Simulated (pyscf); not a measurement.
Multi-bond step: H₃C–Al(F)–CH₂–Cl + H₂ -> CH₄ + H₃C–Al(F)–Cl

Gas phase, singlet surface, charge 0. Bonds broken: C1–Al2, C1–Cl11, H5–H12. Bonds formed: C1–H5, C1–H12, Al2–Cl11. Structures and frequencies: ωB97X-D3(BJ)/def2-SVP in PySCF.

Transition state (Å):

```xyz
12

C      0.3338     1.0282     0.3148
Al    -1.6260     0.3386     0.3170
C     -1.7815    -1.0256    -1.0677
F     -2.5742     1.7256     0.1854
H      1.4643     1.4548     2.3913
H      0.6609     2.0812     0.3630
H      1.2130     0.3661     0.2276
H     -1.0465    -1.8382    -0.9409
H     -1.6598    -0.6100    -2.0826
H     -2.7840    -1.4863    -1.0291
Cl    -1.3745    -0.3194     2.3633
H      0.8275     1.0677     2.5723
```

One imaginary mode, 366i cm⁻¹; descent along it reached the two sides named, in the forms told below.

| bond | change | reactant side (Å) | saddle | product side |
|---|---|---|---|---|
| C1–Al2 | breaks | 1.954 | 2.078 | 2.7 |
| C1–Cl11 | breaks | 1.868 | 3.0 | 3.7 |
| H5–H12 | breaks | 0.761 | 0.767 | 1.766 |
| C1–H5 | forms | 3.7 | 2.402 | 1.098 |
| C1–H12 | forms | 3.2 | 2.311 | 1.104 |
| Al2–Cl11 | forms | 2.509 | 2.164 | 2.109 |

Electronic energies relative to the separated reactants (kcal/mol):

```
level                   barrier  reaction energy  reverse barrier
----------------------  -------  ---------------  ---------------
ωB97X-D3(BJ)/def2-TZVP     31.6            -60.1             91.8
PBE/def2-TZVP              34.2            -59.3             93.5
r²SCAN/def2-TZVP           32.3            -60.8             93.2
B3LYP-D3(BJ)/def2-TZVP     29.5            -60.9             90.4
PBE0-D3(BJ)/def2-TZVP      34.4            -60.7             95.0
M06-2X/def2-TZVP           31.9            -59.8             91.7
ωB97M-D3(BJ)/def2-TZVP     31.6            -61.6             93.1
HF/def2-TZVP               19.8            -69.7             89.4
```

With ωB97M-D3(BJ)/def2-TZVP energies and thermal terms (ideal gas, 1 atm, RRHO with modes under 100 cm⁻¹ raised to 100, one conformer, R ln 2 for chiral ones without a mode under 150 cm⁻¹), in kcal/mol:

| T (K) | ΔH‡ | ΔG‡ | ΔH | ΔG |
|---|---|---|---|---|
| 298 | 30.8 | 38.0 | -56.9 | -58.8 |
| 600 | 31.3 | 45.1 | -58.5 | -60.1 |
| 900 | 31.7 | 51.9 | -59.8 | -60.6 |
| 1200 | 32.1 | 58.6 | -60.8 | -60.7 |

ΔG includes R ln 2 for the twisted methyl group of H₃C–Al(F)–Cl, which is not a chiral molecule, and is too low by that term.

On the reactant side the descent ends in a loose complex of H₂ with H₃C–Al(F)–CH₂–Cl, 0.6 kcal/mol under the separated species and 32.3 kcal/mol under the saddle at ωB97X-D3(BJ)/def2-TZVP. On the product side the descent ends in a complex (not fully relaxed), 4.2 kcal/mol under the separated species and 95.9 kcal/mol under the saddle at ωB97X-D3(BJ)/def2-TZVP. What is counted as formed (Al–Cl) is already present as a longer, dative contact within H₃C–Al(F)–CH₂–Cl, also when it is apart from H₂. This is the saddle that the search found; another between the same sides may lie lower.
